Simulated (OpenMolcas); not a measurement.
# AlHClO (SMILES [O][AlH][Cl]): levels of theory compared

Wanted: a comparison of 3 runs (UHF/STO-3G, UHF/pc-2, UPBE0/def2-SVP) of AlHClO. 

Program for the calculation: OpenMolcas 26.06.

## 1. The structure to begin with

AlHClO has 4 atoms, charge 0, and is taken as a doublet. SMILES: `[O][AlH][Cl]`. Geometry: relaxed at PBE0-D4/def2-TZVP.

Bond lengths: O1–Al2 1.729 Å, Al2–Cl3 2.081 Å, Al2–H4 1.566 Å. Angles: O1–Al2–Cl3 116.2°, O1–Al2–H4 118.8°, Cl3–Al2–H4 125.0°.

## 2. Energy and gradient at UHF/STO-3G (run 1)

The input, input.xyz:

```xyz
4

O      0.290600    -1.035900     1.350600
Al     0.118400     0.049000     0.015600
Cl    -1.573200    -0.210600    -1.168800
H      1.219700     1.137300    -0.217800
```

The input, mol.inp:

```
>>> EXPORT MOLCAS_PRINT=2

&gateway
 baslib
 $CurrDir
 coord
 input.xyz
 basis
 STO-3G
 group
 NoSym

&seward

&scf
 uhf
 spin
 2
 thresholds
 1e-10 1e-07 1e-07 1e-05
 prorbitals
 1

&alaska
```

The basis set STO-3G is read from a file made from the Basis Set Exchange's data (not shown).

The run is started by

```
$ export MOLCAS_MEM=1860
$ pymolcas mol.inp > mol.log
```

Log:

```text
--- Start Module: gateway ---
[...]
--- Stop Module: gateway /rc=_RC_ALL_IS_WELL_ ---
[...]
      Basis functions           24
[...]
--- Start Module: scf ---
[...]
       Convergence after  19 Iterations
[...]
::    Total SCF energy                               -768.1148330919
[...]
      Total spin, S                                     0.5033936406
[...]
      Total electronic charge=   39.000000
      Total            charge=   -0.000000
[...]
      Dipole Moment (debye):
      Origin of the operator (angstrom)=   -0.5819   -0.2719   -0.2415
                   X=  2.1793E+00               Y=  1.0394E+00               Z=  7.5534E-01           Total=  2.5299E+00
      Quadrupole Moment (debye*angstrom):
[...]
--- Stop Module: scf /rc=_RC_ALL_IS_WELL_ ---
--- Start Module: alaska ---
[...]
 *              Molecular gradients               *
 **************************************************
  Irreducible representation: a
 ------------------------------------------------------------------------------------------
                              X                       Y                       Z
 ------------------------------------------------------------------------------------------
  O1                3.93824586587632E-03   -8.74070701439855E-03    1.29706786093529E-02
  AL2              -3.26863971945066E-02   -1.93388228040208E-02   -7.24012469812985E-03
  CL3              -4.80437206201323E-03   -1.45762338823729E-03   -2.57589542401249E-03
  H4                3.35525233906671E-02    2.95371532066673E-02   -3.15465848721053E-03
 ------------------------------------------------------------------------------------------
--- Stop Module: alaska /rc=_RC_ALL_IS_WELL_ ---
[...]
```

Wall time 2 s (1 thread of Arm Neoverse V2, shared host); peak memory 0.37 GiB.

## 3. The energy at UHF/pc-2 (Cholesky decomposition) (run 2)

The input, run.input:

```
>>> EXPORT MOLCAS_PRINT=2

&gateway
 coord
 4
 angstrom
 O        0.290600      -1.035900       1.350600
 Al       0.118400       0.049000       0.015600
 Cl      -1.573200      -0.210600      -1.168800
 H        1.219700       1.137300      -0.217800
 basis=pc-2
 group=NoSym

&seward
 low

&scf
 uhf
 spin=2
 iterations=100
 prorbitals=1 1
```

The run is started by

```
$ export MOLCAS_MEM=1860
$ pymolcas run.input > run.log
```

Log:

```text
--- Start Module: gateway ---
[...]
--- Stop Module: gateway /rc=_RC_ALL_IS_WELL_ ---
--- Start Module: seward ---
[...]
      Basis functions          112
--- Stop Module: seward /rc=_RC_ALL_IS_WELL_ ---
[...]
--- Start Module: scf ---
[...]
       Convergence after  19 Iterations
[...]
::    Total SCF energy                               -776.9835945175
[...]
      Total spin, S                                     0.5037560961
[...]
      Total electronic charge=   39.000000
      Total            charge=   -0.000000
[...]
      Dipole Moment (debye):
      Origin of the operator (angstrom)=   -0.5819   -0.2719   -0.2415
                   X=  9.2894E-01               Y=  1.2483E+00               Z= -5.5797E-01           Total=  1.6530E+00
      Quadrupole Moment (debye*angstrom):
[...]
--- Stop Module: scf /rc=_RC_ALL_IS_WELL_ ---
[...]
```

Wall time 8.7 s (1 thread of Arm Neoverse V2, shared host); peak memory 0.23 GiB.

## 4. Energy and gradient at UPBE0/def2-SVP (run 3)

The input, run.inp:

```
>>> EXPORT MOLCAS_PRINT=2

&GATEWAY
  BasLib=$CurrDir
  Coord
  4
  angstrom
  O        0.290600      -1.035900       1.350600
  Al       0.118400       0.049000       0.015600
  Cl      -1.573200      -0.210600      -1.168800
  H        1.219700       1.137300      -0.217800
  Basis=def2-SVP
  Group=NoSym

&SEWARD
  GridInput
  Grid=UltraFine
  End of Grid

&SCF
  UHF
  Spin=2
  KSDFT=PBE0
  Thresholds=1e-10 1e-07 1e-07 1e-05
  PrOrbitals=1 2

&ALASKA
```

The basis set def2-SVP is read from a file made from the Basis Set Exchange's data (not shown).

The run is started by

```
$ export MOLCAS_MEM=1860
$ pymolcas run.inp > run.log
```

Log:

```text
--- Start Module: gateway ---
[...]
--- Stop Module: gateway /rc=_RC_ALL_IS_WELL_ ---
[...]
      Basis functions           55
[...]
--- Start Module: scf ---
[...]
       Convergence after  19 Iterations
[...]
::    Total KS-DFT energy                            -777.8478467311
[...]
      Total spin, S                                     0.5016726872
[...]
      Total electronic charge=   39.000000
      Total            charge=   -0.000000
[...]
      Dipole Moment (debye):
      Origin of the operator (angstrom)=   -0.5819   -0.2719   -0.2415
                   X=  6.7271E-01               Y=  1.0599E+00               Z= -5.7450E-01           Total=  1.3805E+00
      Quadrupole Moment (debye*angstrom):
[...]
--- Stop Module: scf /rc=_RC_ALL_IS_WELL_ ---
[...]
--- Start Module: alaska ---
[...]
 *              Molecular gradients               *
 **************************************************
  Irreducible representation: a
 ------------------------------------------------------------------------------------------
                              X                       Y                       Z
 ------------------------------------------------------------------------------------------
  O1               -5.96362884476509E-04    3.91684456046981E-03   -4.79696294227061E-03
  AL2              -1.29768692266019E-03   -3.63800964520422E-03    2.84677753062157E-03
  CL3               2.65724810085999E-03    4.44276828019952E-04    1.82139677865578E-03
  H4               -7.63198293700640E-04   -7.23111743312188E-04    1.28788633043109E-04
 ------------------------------------------------------------------------------------------
--- Stop Module: alaska /rc=_RC_ALL_IS_WELL_ ---
[...]
```

Wall time 14 s (1 thread of Arm Neoverse V2, shared host); peak memory 0.39 GiB.

## 5. All runs side by side

| run | level | integral approximation | task | energy (Eh) | dipole moment (D) | HOMO energy (eV) | LUMO energy (eV) | wall time |
| --- | --- | --- | --- | --- | --- | --- | --- | --- |
| 1 | UHF/STO-3G | none | gradient | -768.114833 | 2.53 | -9.20 | 8.15 | 2 s |
| 2 | UHF/pc-2 (Cholesky decomposition) | CD low | energy | -776.983595 | 1.65 | -12.75 | 1.26 | 8.7 s |
| 3 | UPBE0/def2-SVP | none | gradient | -777.847847 | 1.38 | -9.08 | -4.46 | 14 s |

## 6. Outcome

| quantity | value |
| --- | --- |
| run 3: total energy | -777.84785 Eh |
| run 3: dipole moment | 1.38 D |
| run 3: HOMO energy (highest over α and β) | -9.08 eV |
| run 3: LUMO energy (lowest over α and β) | -4.46 eV |
| run 3: ⟨S²⟩ | 0.753 |
| run 3: largest force on an atom | 0.320 eV/Å |

The dipole moment (its size) runs from 1.38 D (UPBE0/def2-SVP) to 2.53 D (UHF/STO-3G). The two ends differ in method and basis. In run 1 the basis is minimal, so the values are rough. All runs together took 24 s, the longest 14 s.
